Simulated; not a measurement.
Breaking the C1–F2 bond in CH3F (SMILES CF) (multiplicity 1 held, fragments rigid). Energies count from the point at 1.389 Å.
Geometry at that point (charge 0, multiplicity 1):
```xyz
5

C     -0.62648     0.09106     0.06074
F      0.74205    -0.10786    -0.07194
H     -0.90565    -0.06687     1.10338
H     -0.86463     1.11201    -0.24081
H     -1.14932    -0.62078    -0.57951
```

R- and RO- levels are restricted; in cc, def2 and unpolarised 6-31G sets they are followed outwards from rest. Active spaces are followed from a long bond inwards. Levels need not reach the same state.

Correlated levels freeze the cores.

Programs: an electronic-structure code. Each number belongs to the level named beside it.

R-PBE/cc-pVTZ gives 139.97 kcal/mol for the energy at R = 4.446 Å.

### Question
Predict the shift from PBE, with its sign, for: R-r2SCAN/cc-pVTZ, R-B3LYP/cc-pVTZ, R-wB97X-V/cc-pVTZ, R-MP2/cc-pVTZ, R-CCSD(T)/cc-pVTZ, SC-NEVPT2 on CASSCF(6,4)/cc-pVTZ, FIC-MRCISD+Q on CASSCF(6,4)/cc-pVTZ.

### Answer
R-r2SCAN/cc-pVTZ 10.05; R-B3LYP/cc-pVTZ 15.73; R-wB97X-V/cc-pVTZ 47.88; R-MP2/cc-pVTZ 29.72; R-CCSD(T)/cc-pVTZ -362.98; SC-NEVPT2 on CASSCF(6,4)/cc-pVTZ -18.47; FIC-MRCISD+Q on CASSCF(6,4)/cc-pVTZ -24.40 kcal/mol. 4 of 7 lie above PBE; the widest gap is to R-CCSD(T)/cc-pVTZ. At this distance restricted CCSD(T) has turned over and fallen far below its own energy at 1.389 Å, which is a failure of the method on a closed-shell reference and not the bond's true energy.

Doubts at one or more of the structures used: a restricted determinant that unrestricted orbitals would lower (R-PBE/cc-pVTZ, R-r2SCAN/cc-pVTZ, R-B3LYP/cc-pVTZ, R-wB97X-V/cc-pVTZ, R-MP2/cc-pVTZ, R-CCSD(T)/cc-pVTZ); other coupled-cluster roots lie near (R-CCSD(T)/cc-pVTZ); T1 above 0.05 (R-CCSD(T)/cc-pVTZ); active orbitals that take no part (SC-NEVPT2 on CASSCF(6,4)/cc-pVTZ, FIC-MRCISD+Q on CASSCF(6,4)/cc-pVTZ).
